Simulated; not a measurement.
CsCl-type TlBr

Calculation: PBEsol (PAW).

Numerical settings: plane-wave cutoff 500 eV, 8×6×1 k mesh (along the axes of the cell as run), gaussian smearing 0.02 eV, scalar-relativistic PAW data made under PBE.

Cell: relaxed at this level.

| Item | Value |
|---|---|
| surface energy of the (110) face | 0.16 J/m² |
| ionisation potential of the slab | 5.50 eV |

The slab of 12 atoms is relaxed and unreconstructed.

Spin–orbit coupling is not included; it can shift volumes and moduli of such heavy elements.

Computed values are for the static lattice.

Computing time: about 8 core-minutes (a rough figure).

The program is a quantum-chemistry and plane-wave code.
